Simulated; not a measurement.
Two isomers of C8H18: A = `CC(C)C(C)C(C)C`, B = `CCCCC(C)(C)C`.

Program: an electronic-structure code. Geometries: PBE0-D4/def2-TZVP. ΔE: electronic, gas phase. CCSD(T)/CBS is the MP2 limit (def2-TZVPP, def2-QZVPP) plus CCSD(T) − MP2 in def2-TZVPP, frozen cores. DFT in def2-TZVPP. B3LYP here is the variant with VWN-RPA as its local correlation; programs differ in this. Each species was taken in one conformer, which may not be the lowest.

Which isomer does CCSD(T)/CBS put lower? Give the gap. (Estimate.)

Computed: B, by 15.1 kJ/mol.

Give E(B) − E(A) in kJ/mol with B3LYP-D4, CCSD(T)/def2-SVP, B3LYP, BLYP-D4, LDA (SPW92), CCSD(T)/def2-TZVPP, ωB97M-V. (Best estimate.)

The calculation gave: B3LYP-D4 -15.1, CCSD(T)/def2-SVP -15.9, B3LYP -22.7, BLYP-D4 -14.0, LDA (SPW92) -12.0, CCSD(T)/def2-TZVPP -14.4, ωB97M-V -14.4. None reverses the order clearly.

Largest T1 diagnostic: 0.009.

The D4 term adds +7.7 kJ/mol with B3LYP and +4.5 kJ/mol with PBE0; it sums over pairs of atoms, weighted by their polarisabilities, and B3LYP, whose exchange is more repulsive, gets the larger term. Leaving LDA and LC-ωPBE aside and taking each functional with its dispersion term where it has one, the values, not all of them listed here, spread over 6.0 kJ/mol, from B2PLYP to revPBE-D4. LDA lies +7.7 kJ/mol from PBE without D4.

Wall-clock times of runs on species here (26 atoms): BLYP-D4/def2-TZVPP single point (2 runs), 2 to 2.3 s each; PBE-D4/def2-TZVPP single point (2 runs), 2.3 to 3 s each; wB97M-V/def2-TZVPP single point (2 runs), 3.2 to 4 s each; CCSD(T)/def2-TZVPP single point (2 runs), 22 to 29 s each. They ran on one NVIDIA H100 GPU, with 6 threads (processor not recorded). Some GPUs were shared, and the program was a development build.
